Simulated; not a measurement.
Compare A (`OC1C=C1`) with its isomer B (`O=C1CC1`).

Gas-phase electronic energies from the program, PBE0-D4/def2-TZVP geometries. CCSD(T)/CBS adds triple-zeta CCSD(T) − MP2 to the extrapolated MP2 energy (def2 sets, frozen cores). DFT in def2-TZVPP. B3LYP here is the variant with VWN-RPA as its local correlation; programs differ in this. Each species was taken in one conformer, which may not be the lowest.

A:

```xyz
8

O    -0.192    0.642    1.413
C    -0.381    0.301    0.062
C    -0.104   -1.087   -0.326
C     0.754   -0.208   -0.741
H    -0.153    1.599    1.480
H    -1.197    0.862   -0.399
H    -0.406   -2.118   -0.238
H     1.679    0.010   -1.250
```

B:

```xyz
8

O    -0.648   -2.010    0.173
C    -0.284   -0.880    0.076
C    -0.636    0.538    0.093
C     0.825    0.046   -0.143
H    -1.170    0.953   -0.756
H    -0.862    1.008    1.044
H     1.233    0.145   -1.143
H     1.542    0.200    0.657
```

Problem. Which isomer does CCSD(T)/CBS put lower? Give the gap. (Best estimate.)

Solution. Computed: B, by 84.0 kJ/mol.

Problem. Give E(B) − E(A) in kJ/mol with B3LYP-D4, CCSD(T)/def2-SVP, B2PLYP, MP2/def2-TZVPP, PBE0-D4, HF/def2-TZVPP, ωB97M-V. (An estimate is asked.)

Solution. The program gave: B3LYP-D4 -98.3, CCSD(T)/def2-SVP -106.2, B2PLYP -96.5, MP2/def2-TZVPP -88.9, PBE0-D4 -98.0, HF/def2-TZVPP -99.2, ωB97M-V -93.2. None reverses the order clearly.

Problem. Does the order hold for the free energy at 298.15 K (harmonic terms from PBE0-D4)? (Estimate.)

Solution. Computed: Yes: G(B) − G(A) = -80.8 kJ/mol, for one conformer each.

Largest T1 diagnostic: 0.014.

From PBE to PBE0 (25 % exact exchange), in def2-TZVPP and without D4, E(B) − E(A) moves by +3.6 kJ/mol. In def2-TZVPP, CCSD(T) changes the Hartree–Fock value by +7.2 kJ/mol (the triples alone add −0.1 kJ/mol) and MP2 changes it by +10.3 kJ/mol.

Wall times of runs on species here (8 atoms): PBE0-D4/def2-TZVPP single point (2 runs), 1.1 to 2.2 s each; CCSD(T)/def2-SVP single point (2 runs), 1.1 to 2.4 s each; B97M-V/def2-TZVPP single point (2 runs), 3.4 to 6 s each; wB97M-V/def2-TZVPP single point (2 runs), 4.1 to 7 s each; CCSD(T)/def2-TZVPP single point (2 runs), 21 to 32 s each; PBE0-D4/def2-TZVP vibrational analysis (2 runs), 39 s to 1.7 min each. They ran on 2 to 4 threads of Arm Neoverse V2 or Intel Xeon Platinum 8375C. The hosts were shared with other jobs. The program was a development build.
